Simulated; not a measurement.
Someone proposes this structure and relaxes it. SiH4, start shape: seesaw.

```xyz
5

Si    -0.1440    -0.2494     0.0000
H     -0.1440    -0.2494     1.4401
H     -0.1440    -0.2494    -1.4401
H      1.2961    -0.2494     0.0000
H     -0.8641     0.9977     0.0000
```
Charge 0, spin multiplicity 1.

Q: Describe the outcome of relaxing it with PBE0-D3(BJ)/def2-TZVP, restricted.

A: After 7 energy evaluations the energy has fallen by 2.47 eV and the intended bonds are there, in a shape that is tetrahedral. The end point (Td): minimum.

Final geometry:
Bond lengths (Å): Si1–H2 1.485, Si1–H3 1.485, Si1–H4 1.485, Si1–H5 1.485; angles (°): H2–Si1–H3 109.5, H2–Si1–H4 109.5, H2–Si1–H5 109.5, H3–Si1–H4 109.5, H3–Si1–H5 109.5, H4–Si1–H5 109.5.

Bonds are judged by distance (1.2 times the sum of covalent radii, 1.32 for bridging hydrogen, 1.5 where pieces are held stiffly; atoms across a flat four-ring of two O, N, S or halogen bridges, and doubly bridged s-block atoms, are not joined).
